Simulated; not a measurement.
## Nudged elastic band run: C$_{3}$H$_{4}$N, charge -1

The input (input.yaml):

```yaml
crystal:
  periodic: [false, false, false]
  atoms:
    - { symbol: C, position_ang: [1.21675, 1.206643, 0.569322] }
    - { symbol: C, position_ang: [0.806143, 0.055563, -0.02581] }
    - { symbol: "N", position_ang: [-0.177415, -0.423313, -0.683678] }
    - { symbol: C, position_ang: [-1.250547, -1.173579, -0.540273] }
    - { symbol: H, position_ang: [2.231315, 1.312718, 1.00251] }
    - { symbol: H, position_ang: [0.564089, 2.108991, 0.669087] }
    - { symbol: H, position_ang: [-1.805014, -1.51429, -1.437933] }
    - { symbol: H, position_ang: [-1.585321, -1.572721, 0.446775] }
total_charge: -1
basis:
  gaussian: { orbitals: def2-SVP }
hamiltonian:
  xc: pbe
neb:
  order_check: false
  images: 5
  f_tol: 0.05
  max_iterations: 60
  final_atoms:
    - { symbol: C, position_ang: [1.21573064, 1.20504676, 0.56869141] }
    - { symbol: C, position_ang: [0.80938623, 0.05300044, -0.02755067] }
    - { symbol: "N", position_ang: [-0.17535855, -0.42414577, -0.68618674] }
    - { symbol: C, position_ang: [-1.2494527, -1.17180859, -0.53975645] }
    - { symbol: H, position_ang: [2.23031794, 1.3144487, 1.00146329] }
    - { symbol: H, position_ang: [0.5594932, 2.10480985, 0.66998698] }
    - { symbol: H, position_ang: [-1.58258828, -1.56895605, 0.44877482] }
    - { symbol: H, position_ang: [-1.80752846, -1.51238334, -1.43542265] }
  initial_path:
    images:
      - { positions_ang: [[1.21675, 1.206643, 0.569322], [0.806143, 0.055563, -0.02581], [-0.177415, -0.423313, -0.683678], [-1.250547, -1.173579, -0.540273], [2.231315, 1.312718, 1.00251], [0.564089, 2.108991, 0.669087], [-1.805014, -1.51429, -1.437933], [-1.585321, -1.572721, 0.446775]] }
      - { positions_ang: [[1.21868227, 1.19100047, 0.56684778], [0.73170793, 0.13112014, -0.08055008], [-0.27818134, -0.32294996, -0.69196654], [-1.2633709, -1.16366002, -0.56104376], [2.25643632, 1.29770979, 0.83973329], [0.62244775, 2.01580078, 0.87587084], [-1.50771025, -1.7147906, -1.26427276], [-1.78001178, -1.43421861, 0.31538123]] }
      - { positions_ang: [[1.22061453, 1.17535794, 0.56437356], [0.65727287, 0.20667729, -0.13529015], [-0.37894768, -0.22258691, -0.70025507], [-1.2761948, -1.15374103, -0.58181453], [2.28155765, 1.28270157, 0.67695657], [0.6808065, 1.92261056, 1.08265467], [-1.21040649, -1.9152912, -1.09061252], [-1.97470257, -1.29571621, 0.18398747]] }
      - { positions_ang: [[1.2225468, 1.15971541, 0.56189934], [0.5828378, 0.28223443, -0.19003023], [-0.47971402, -0.12222387, -0.70854361], [-1.2890187, -1.14382205, -0.60258529], [2.30667897, 1.26769336, 0.51417986], [0.73916524, 1.82942034, 1.28943851], [-0.91310274, -2.1157918, -0.91695229], [-2.16939335, -1.15721382, 0.0525937]] }
      - { positions_ang: [[1.22027474, 1.17482586, 0.56416336], [0.65835395, 0.2058231, -0.13587037], [-0.3782622, -0.2228645, -0.70109132], [-1.27583003, -1.1531509, -0.58164234], [2.28122529, 1.28327847, 0.67660767], [0.67927456, 1.92121684, 1.08295467], [-1.13626458, -1.93351321, -0.46170992], [-2.04877172, -1.27560366, -0.44341175]] }
      - { positions_ang: [[1.21800269, 1.18993631, 0.56642739], [0.73387009, 0.12941177, -0.08171052], [-0.27681037, -0.32350514, -0.69363903], [-1.26264137, -1.16247974, -0.56069939], [2.25577161, 1.29886359, 0.83903548], [0.61938388, 2.01301334, 0.87647082], [-1.35942643, -1.75123463, -0.00646755], [-1.92815009, -1.3939935, -0.9394172]] }
      - { positions_ang: [[1.21573064, 1.20504676, 0.56869141], [0.80938623, 0.05300044, -0.02755067], [-0.17535855, -0.42414577, -0.68618674], [-1.2494527, -1.17180859, -0.53975645], [2.23031794, 1.3144487, 1.00146329], [0.5594932, 2.10480985, 0.66998698], [-1.58258828, -1.56895605, 0.44877482], [-1.80752846, -1.51238334, -1.43542265]] }
```

Launched with:

```bash
$ dft run input.yaml --threads 1 --pin off --max-ram 2048MiB --backend cpu --events-out ev --progress --plain --runs-dir out
```

Output, in part (warnings, iteration lines, the closing report on the highest movable image, with atoms numbered from 0):

```
NEB end point (image 0): max|allowed force component| = 1.140e-2 eV/Å (the criterion of neb.relax_end_points is 1.000e-2)
NEB end point (image 6): max|allowed force component| = 1.352e-2 eV/Å (the criterion of neb.relax_end_points is 1.000e-2)
NEB iter   1: max|band force component| = 2.608e1 eV/Å  barrier→ = 8.3337 eV  barrier← = 8.3337 eV  Δτ_max = 0.1927 Å  (272 SCF iters)
NEB iter   2: max|band force component| = 7.124e0 eV/Å  barrier→ = 3.1685 eV  barrier← = 3.1685 eV  Δτ_max = 0.2000 Å  (183 SCF iters)
NEB iter   3: max|band force component| = 3.972e0 eV/Å  barrier→ = 1.5110 eV  barrier← = 1.5111 eV  Δτ_max = 0.1951 Å  (172 SCF iters)
NEB iter   4: max|band force component| = 2.214e0 eV/Å  barrier→ = 1.6624 eV  barrier← = 1.6624 eV  Δτ_max = 0.1882 Å  (168 SCF iters)
NEB iter   5: max|band force component| = 1.305e0 eV/Å  barrier→ = 1.3791 eV  barrier← = 1.3792 eV  Δτ_max = 0.1565 Å  (170 SCF iters)
NEB iter   6: max|band force component| = 1.859e0 eV/Å  barrier→ = 1.3008 eV  barrier← = 1.3008 eV  Δτ_max = 0.0680 Å  (160 SCF iters)
NEB iter   7: max|band force component| = 1.248e0 eV/Å  barrier→ = 1.1904 eV  barrier← = 1.1904 eV  Δτ_max = 0.0815 Å  (154 SCF iters)
NEB iter   8: max|band force component| = 8.266e-1 eV/Å  barrier→ = 1.0965 eV  barrier← = 1.0965 eV  Δτ_max = 0.0805 Å  (156 SCF iters)
NEB iter   9: max|band force component| = 9.414e-1 eV/Å  barrier→ = 1.0310 eV  barrier← = 1.0310 eV  Δτ_max = 0.0402 Å  (158 SCF iters)
NEB iter  10: max|band force component| = 6.431e-1 eV/Å  barrier→ = 1.0108 eV  barrier← = 1.0108 eV  Δτ_max = 0.0404 Å  (151 SCF iters)
NEB iter  11: max|band force component| = 5.322e-1 eV/Å  barrier→ = 0.9801 eV  barrier← = 0.9801 eV  Δτ_max = 0.0401 Å  (153 SCF iters)
NEB iter  12: max|band force component| = 4.313e-1 eV/Å  barrier→ = 0.9598 eV  barrier← = 0.9598 eV  CI = image 4  Δτ_max = 0.0399 Å  (153 SCF iters)
NEB iter  13: max|band force component| = 3.238e-1 eV/Å  barrier→ = 0.9580 eV  barrier← = 0.9580 eV  CI = image 3  Δτ_max = 0.0399 Å  (152 SCF iters)
NEB iter  14: max|band force component| = 4.217e-1 eV/Å  barrier→ = 0.9275 eV  barrier← = 0.9275 eV  CI = image 4  Δτ_max = 0.0398 Å  (152 SCF iters)
NEB iter  15: max|band force component| = 2.738e-1 eV/Å  barrier→ = 0.9431 eV  barrier← = 0.9431 eV  CI = image 3  Δτ_max = 0.0796 Å  (151 SCF iters)
NEB iter  16: max|band force component| = 5.020e-1 eV/Å  barrier→ = 0.9131 eV  barrier← = 0.9131 eV  CI = image 4  Δτ_max = 0.0785 Å  (151 SCF iters)
NEB iter  17: max|band force component| = 1.041e0 eV/Å  barrier→ = 0.9953 eV  barrier← = 0.9953 eV  CI = image 4  Δτ_max = 0.0396 Å  (160 SCF iters)
NEB iter  18: max|band force component| = 8.731e-1 eV/Å  barrier→ = 1.0173 eV  barrier← = 1.0173 eV  CI = image 4  Δτ_max = 0.0787 Å  (153 SCF iters)
NEB iter  19: max|band force component| = 6.778e-1 eV/Å  barrier→ = 1.0347 eV  barrier← = 1.0347 eV  CI = image 4  Δτ_max = 0.1571 Å  (152 SCF iters)
NEB iter  20: max|band force component| = 1.105e0 eV/Å  barrier→ = 1.0190 eV  barrier← = 1.0191 eV  CI = image 4  Δτ_max = 0.0777 Å  (160 SCF iters)
NEB iter  21: max|band force component| = 2.153e-1 eV/Å  barrier→ = 1.0073 eV  barrier← = 1.0073 eV  CI = image 4  Δτ_max = 0.0401 Å  (152 SCF iters)
NEB iter  22: max|band force component| = 1.780e-1 eV/Å  barrier→ = 1.0026 eV  barrier← = 1.0026 eV  CI = image 4  Δτ_max = 0.0655 Å  (156 SCF iters)
NEB iter  23: max|band force component| = 2.419e-1 eV/Å  barrier→ = 1.0009 eV  barrier← = 1.0009 eV  CI = image 4  Δτ_max = 0.0172 Å  (153 SCF iters)
NEB iter  24: max|band force component| = 2.065e-1 eV/Å  barrier→ = 1.0004 eV  barrier← = 1.0004 eV  CI = image 4  Δτ_max = 0.0186 Å  (160 SCF iters)
NEB iter  25: max|band force component| = 1.601e-1 eV/Å  barrier→ = 0.9994 eV  barrier← = 0.9994 eV  CI = image 4  Δτ_max = 0.0113 Å  (159 SCF iters)
NEB iter  26: max|band force component| = 1.052e-1 eV/Å  barrier→ = 0.9987 eV  barrier← = 0.9987 eV  CI = image 4  Δτ_max = 0.0193 Å  (151 SCF iters)
NEB iter  27: max|band force component| = 4.638e-2 eV/Å  barrier→ = 0.9983 eV  barrier← = 0.9983 eV  CI = image 4  Δτ_max = 0.0000 Å  (300 SCF iters)
Total energy: -4653.48865057 eV, -171.0125536605 hartree
Atom 0 at     1.318052     1.432325     0.391690 Å, force    -0.003444    -0.025528     0.021697 eV/Å
Atom 1 at     0.392982     0.428148     0.088258 Å, force     0.026299     0.046346    -0.015935 eV/Å
Atom 2 at    -0.392971    -0.400238    -0.256529 Å, force    -0.002456    -0.007537     0.031574 eV/Å
Atom 3 at    -1.284313    -1.271498    -0.944126 Å, force    -0.013833     0.013113    -0.023925 eV/Å
Atom 4 at     2.289149     1.052655     0.771054 Å, force    -0.021265     0.009216    -0.010635 eV/Å
Atom 5 at     0.910719     2.240455     1.033198 Å, force     0.008070    -0.010017    -0.008738 eV/Å
Atom 6 at    -0.960425    -2.312642    -0.667735 Å, force     0.005366    -0.025997     0.005863 eV/Å
Atom 7 at    -2.273194    -1.169193    -0.415810 Å, force     0.001262     0.000404     0.000100 eV/Å
Dipole moment:     0.117563     0.004583     0.586394 e Å
```

It converged. A vibrational analysis at the climbing image gives one clearly imaginary mode, 633i cm⁻¹: a first-order saddle point. Limits of this set-up: an anion without diffuse functions, the dipole of an ion depends on the origin.

Final band (atoms are numbered from 1 in the order of the input):

```tsv
image	path coordinate (Å)	energy (eV)	angle C2–N3–C4 (°)
0	0.00	0.00	142
1	0.71	0.06	152
2	1.42	0.11	159
3	2.13	0.61	174
4	2.84	1.00	168
5	3.84	0.34	169
6	4.84	0.00	142
```

Run time: 3.2 min on 1 thread of Arm Neoverse V2, with other jobs on the host, peak memory 0.16 GiB.
